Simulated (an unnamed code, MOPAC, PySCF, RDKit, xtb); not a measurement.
Noncovalent pair: H2O (SMILES O) (first 3 atoms) with ClF (SMILES FCl); geometry from B3LYP-D3(BJ)/def2-TZVP, rigid monomers moved along the line of their centres of mass till O1···Cl5 is 3.43 Å.
(charge 0, multiplicity 1):
```xyz
5

O     -0.32912     0.46415     0.02711
H     -0.71489    -0.33334    -0.35451
H      0.54676     0.55023    -0.36768
F      0.54616    -0.71374     4.90945
Cl     0.24280    -0.30386     3.31915
```

```json
[
 {"level": "MMFF94", "interaction energy (kcal/mol)": "0.00", "minus MP2/CBS(aug-cc-pV(T+d)Z, aug-cc-pV(Q+d)Z) + ΔCCSD(T)/aug-cc-pV(T+d)Z": "2.45", "cost": "-"},
 {"level": "UFF", "interaction energy (kcal/mol)": "-0.24", "minus MP2/CBS(aug-cc-pV(T+d)Z, aug-cc-pV(Q+d)Z) + ΔCCSD(T)/aug-cc-pV(T+d)Z": "2.21", "cost": "-"},
 {"level": "GFN-FF", "interaction energy (kcal/mol)": "-2.08", "minus MP2/CBS(aug-cc-pV(T+d)Z, aug-cc-pV(Q+d)Z) + ΔCCSD(T)/aug-cc-pV(T+d)Z": "0.37", "cost": "-"},
 {"level": "AM1", "interaction energy (kcal/mol)": "-0.76", "minus MP2/CBS(aug-cc-pV(T+d)Z, aug-cc-pV(Q+d)Z) + ΔCCSD(T)/aug-cc-pV(T+d)Z": "1.69", "cost": "-"},
 {"level": "PM3", "interaction energy (kcal/mol)": "-0.64", "minus MP2/CBS(aug-cc-pV(T+d)Z, aug-cc-pV(Q+d)Z) + ΔCCSD(T)/aug-cc-pV(T+d)Z": "1.81", "cost": "-"},
 {"level": "PM6", "interaction energy (kcal/mol)": "-0.65", "minus MP2/CBS(aug-cc-pV(T+d)Z, aug-cc-pV(Q+d)Z) + ΔCCSD(T)/aug-cc-pV(T+d)Z": "1.80", "cost": "-"},
 {"level": "PM7", "interaction energy (kcal/mol)": "-1.52", "minus MP2/CBS(aug-cc-pV(T+d)Z, aug-cc-pV(Q+d)Z) + ΔCCSD(T)/aug-cc-pV(T+d)Z": "0.93", "cost": "-"},
 {"level": "GFN1-xTB", "interaction energy (kcal/mol)": "-0.94", "minus MP2/CBS(aug-cc-pV(T+d)Z, aug-cc-pV(Q+d)Z) + ΔCCSD(T)/aug-cc-pV(T+d)Z": "1.51", "cost": "-"},
 {"level": "GFN2-xTB", "interaction energy (kcal/mol)": "-1.67", "minus MP2/CBS(aug-cc-pV(T+d)Z, aug-cc-pV(Q+d)Z) + ΔCCSD(T)/aug-cc-pV(T+d)Z": "0.78", "cost": "-"},
 {"level": "HF/STO-3G (no counterpoise)", "interaction energy (kcal/mol)": "-0.10", "minus MP2/CBS(aug-cc-pV(T+d)Z, aug-cc-pV(Q+d)Z) + ΔCCSD(T)/aug-cc-pV(T+d)Z": "2.35", "cost": "-"},
 {"level": "HF/3-21G (no counterpoise)", "interaction energy (kcal/mol)": "-2.98", "minus MP2/CBS(aug-cc-pV(T+d)Z, aug-cc-pV(Q+d)Z) + ΔCCSD(T)/aug-cc-pV(T+d)Z": "-0.53", "cost": "-"},
 {"level": "HF/6-31G* (no counterpoise)", "interaction energy (kcal/mol)": "-2.96", "minus MP2/CBS(aug-cc-pV(T+d)Z, aug-cc-pV(Q+d)Z) + ΔCCSD(T)/aug-cc-pV(T+d)Z": "-0.51", "cost": "-"},
 {"level": "HF/aug-cc-pV(D+d)Z", "interaction energy (kcal/mol)": "-2.13", "minus MP2/CBS(aug-cc-pV(T+d)Z, aug-cc-pV(Q+d)Z) + ΔCCSD(T)/aug-cc-pV(T+d)Z": "0.32", "cost": "-"},
 {"level": "HF/aug-cc-pV(T+d)Z", "interaction energy (kcal/mol)": "-2.07", "minus MP2/CBS(aug-cc-pV(T+d)Z, aug-cc-pV(Q+d)Z) + ΔCCSD(T)/aug-cc-pV(T+d)Z": "0.38", "cost": "-"},
 {"level": "HF/aug-cc-pV(Q+d)Z", "interaction energy (kcal/mol)": "-2.05", "minus MP2/CBS(aug-cc-pV(T+d)Z, aug-cc-pV(Q+d)Z) + ΔCCSD(T)/aug-cc-pV(T+d)Z": "0.40", "cost": "-"},
 {"level": "PBE/def2-TZVPPD", "interaction energy (kcal/mol)": "-2.62", "minus MP2/CBS(aug-cc-pV(T+d)Z, aug-cc-pV(Q+d)Z) + ΔCCSD(T)/aug-cc-pV(T+d)Z": "-0.17", "cost": "×1"},
 {"level": "PBE-D3(BJ)/def2-TZVPPD", "interaction energy (kcal/mol)": "-2.94", "minus MP2/CBS(aug-cc-pV(T+d)Z, aug-cc-pV(Q+d)Z) + ΔCCSD(T)/aug-cc-pV(T+d)Z": "-0.49", "cost": "×1"},
 {"level": "r2SCAN/def2-TZVPPD", "interaction energy (kcal/mol)": "-2.69", "minus MP2/CBS(aug-cc-pV(T+d)Z, aug-cc-pV(Q+d)Z) + ΔCCSD(T)/aug-cc-pV(T+d)Z": "-0.24", "cost": "×2"},
 {"level": "r2SCAN-D3(BJ)/def2-TZVPPD", "interaction energy (kcal/mol)": "-2.83", "minus MP2/CBS(aug-cc-pV(T+d)Z, aug-cc-pV(Q+d)Z) + ΔCCSD(T)/aug-cc-pV(T+d)Z": "-0.38", "cost": "×2"},
 {"level": "r2SCAN-D4/def2-TZVPPD", "interaction energy (kcal/mol)": "-2.81", "minus MP2/CBS(aug-cc-pV(T+d)Z, aug-cc-pV(Q+d)Z) + ΔCCSD(T)/aug-cc-pV(T+d)Z": "-0.36", "cost": "×2"},
 {"level": "B3LYP/3-21G (no counterpoise)", "interaction energy (kcal/mol)": "-3.59", "minus MP2/CBS(aug-cc-pV(T+d)Z, aug-cc-pV(Q+d)Z) + ΔCCSD(T)/aug-cc-pV(T+d)Z": "-1.14", "cost": "-"},
 {"level": "B3LYP/6-31G* (no counterpoise)", "interaction energy (kcal/mol)": "-3.37", "minus MP2/CBS(aug-cc-pV(T+d)Z, aug-cc-pV(Q+d)Z) + ΔCCSD(T)/aug-cc-pV(T+d)Z": "-0.92", "cost": "-"},
 {"level": "B3LYP/def2-TZVPPD", "interaction energy (kcal/mol)": "-2.10", "minus MP2/CBS(aug-cc-pV(T+d)Z, aug-cc-pV(Q+d)Z) + ΔCCSD(T)/aug-cc-pV(T+d)Z": "0.35", "cost": "×1"},
 {"level": "B3LYP-D3(BJ)/def2-TZVPPD", "interaction energy (kcal/mol)": "-2.61", "minus MP2/CBS(aug-cc-pV(T+d)Z, aug-cc-pV(Q+d)Z) + ΔCCSD(T)/aug-cc-pV(T+d)Z": "-0.16", "cost": "×1"},
 {"level": "B3LYP-D4/def2-TZVPPD", "interaction energy (kcal/mol)": "-2.63", "minus MP2/CBS(aug-cc-pV(T+d)Z, aug-cc-pV(Q+d)Z) + ΔCCSD(T)/aug-cc-pV(T+d)Z": "-0.19", "cost": "×1"},
 {"level": "PBE0/def2-TZVPPD", "interaction energy (kcal/mol)": "-2.34", "minus MP2/CBS(aug-cc-pV(T+d)Z, aug-cc-pV(Q+d)Z) + ΔCCSD(T)/aug-cc-pV(T+d)Z": "0.11", "cost": "×1"},
 {"level": "PBE0-D4/def2-TZVPPD", "interaction energy (kcal/mol)": "-2.66", "minus MP2/CBS(aug-cc-pV(T+d)Z, aug-cc-pV(Q+d)Z) + ΔCCSD(T)/aug-cc-pV(T+d)Z": "-0.21", "cost": "×1"},
 {"level": "wB97X-V/def2-TZVPPD", "interaction energy (kcal/mol)": "-2.56", "minus MP2/CBS(aug-cc-pV(T+d)Z, aug-cc-pV(Q+d)Z) + ΔCCSD(T)/aug-cc-pV(T+d)Z": "-0.11", "cost": "×3"},
 {"level": "wB97M-V/def2-TZVPPD", "interaction energy (kcal/mol)": "-2.52", "minus MP2/CBS(aug-cc-pV(T+d)Z, aug-cc-pV(Q+d)Z) + ΔCCSD(T)/aug-cc-pV(T+d)Z": "-0.07", "cost": "×4"},
 {"level": "MP2/aug-cc-pV(D+d)Z", "interaction energy (kcal/mol)": "-2.41", "minus MP2/CBS(aug-cc-pV(T+d)Z, aug-cc-pV(Q+d)Z) + ΔCCSD(T)/aug-cc-pV(T+d)Z": "0.04", "cost": "-"},
 {"level": "MP2/aug-cc-pV(Q+d)Z", "interaction energy (kcal/mol)": "-2.48", "minus MP2/CBS(aug-cc-pV(T+d)Z, aug-cc-pV(Q+d)Z) + ΔCCSD(T)/aug-cc-pV(T+d)Z": "-0.03", "cost": "×3"},
 {"level": "MP2/CBS(aug-cc-pV(T+d)Z, aug-cc-pV(Q+d)Z)", "interaction energy (kcal/mol)": "-2.51", "minus MP2/CBS(aug-cc-pV(T+d)Z, aug-cc-pV(Q+d)Z) + ΔCCSD(T)/aug-cc-pV(T+d)Z": "-0.06", "cost": "-"},
 {"level": "SCS-MP2/aug-cc-pV(D+d)Z", "interaction energy (kcal/mol)": "-2.27", "minus MP2/CBS(aug-cc-pV(T+d)Z, aug-cc-pV(Q+d)Z) + ΔCCSD(T)/aug-cc-pV(T+d)Z": "0.18", "cost": "-"},
 {"level": "SCS-MP2/aug-cc-pV(T+d)Z", "interaction energy (kcal/mol)": "-2.30", "minus MP2/CBS(aug-cc-pV(T+d)Z, aug-cc-pV(Q+d)Z) + ΔCCSD(T)/aug-cc-pV(T+d)Z": "0.15", "cost": "-"},
 {"level": "SCS-MP2/aug-cc-pV(Q+d)Z", "interaction energy (kcal/mol)": "-2.31", "minus MP2/CBS(aug-cc-pV(T+d)Z, aug-cc-pV(Q+d)Z) + ΔCCSD(T)/aug-cc-pV(T+d)Z": "0.14", "cost": "-"},
 {"level": "CCSD/aug-cc-pV(D+d)Z", "interaction energy (kcal/mol)": "-2.29", "minus MP2/CBS(aug-cc-pV(T+d)Z, aug-cc-pV(Q+d)Z) + ΔCCSD(T)/aug-cc-pV(T+d)Z": "0.16", "cost": "-"},
 {"level": "CCSD/aug-cc-pV(T+d)Z", "interaction energy (kcal/mol)": "-2.33", "minus MP2/CBS(aug-cc-pV(T+d)Z, aug-cc-pV(Q+d)Z) + ΔCCSD(T)/aug-cc-pV(T+d)Z": "0.12", "cost": "-"},
 {"level": "CCSD(T)/aug-cc-pV(D+d)Z", "interaction energy (kcal/mol)": "-2.34", "minus MP2/CBS(aug-cc-pV(T+d)Z, aug-cc-pV(Q+d)Z) + ΔCCSD(T)/aug-cc-pV(T+d)Z": "0.11", "cost": "×5"},
 {"level": "CCSD(T)/aug-cc-pV(T+d)Z", "interaction energy (kcal/mol)": "-2.40", "minus MP2/CBS(aug-cc-pV(T+d)Z, aug-cc-pV(Q+d)Z) + ΔCCSD(T)/aug-cc-pV(T+d)Z": "0.05", "cost": "×50"},
 {"level": "MP2/CBS(aug-cc-pV(T+d)Z, aug-cc-pV(Q+d)Z) + ΔCCSD(T)/aug-cc-pV(T+d)Z", "interaction energy (kcal/mol)": "-2.45", "minus MP2/CBS(aug-cc-pV(T+d)Z, aug-cc-pV(Q+d)Z) + ΔCCSD(T)/aug-cc-pV(T+d)Z": "0.00", "cost": "×50"}
]
```

 The comparison column counts from a level with limits of its own.

The rows run from -3.59 (B3LYP/3-21G (no counterpoise)) to 0.00 kcal/mol (MMFF94). In aug-cc-pV(T+d)Z the value moves HF -2.07, CCSD -2.33, CCSD(T) -2.40, a shift of -0.33 from HF to CCSD(T). From aug-cc-pV(D+d)Z to aug-cc-pV(Q+d)Z MP2 changes by -0.06. The dispersion term adds -0.32 in PBE-D3(BJ), -0.14 in r2SCAN-D3(BJ), -0.12 in r2SCAN-D4. The 6 functionals in def2-TZVPPD without D3 or D4 span 0.59, from r2SCAN to B3LYP.

Monomers are frozen at their geometry in the pair; levels with a basis set take the counterpoise correction. Rows marked so take none. RDKit's UFF carries no charges.

Cores are frozen in the correlated methods. CBS: X⁻³ extrapolation of the correlation energy, Hartree–Fock from the larger set. Rows in 3-21G, 6-31G*, STO-3G carry no dispersion term and start afresh at each structure (6-31G* with six Cartesian d functions). The state that AM1, PM3, PM6, PM7 reach isn't checked; PM7 holds dispersion and hydrogen-bond terms.

Run with the unnamed code; MOPAC for AM1, PM3, PM6, PM7 (differences of heats of formation); PySCF for 3-21G rows, 6-31G* rows, STO-3G rows, the dispersion terms; RDKit for the force fields; xtb for the GFN methods. Each number belongs to the level named beside it.

Costs are rough ratios of core time to PBE/def2-TZVPPD (about 2.5 s over the structures, on one shared machine); a dash marks a level with no comparable run of its own.
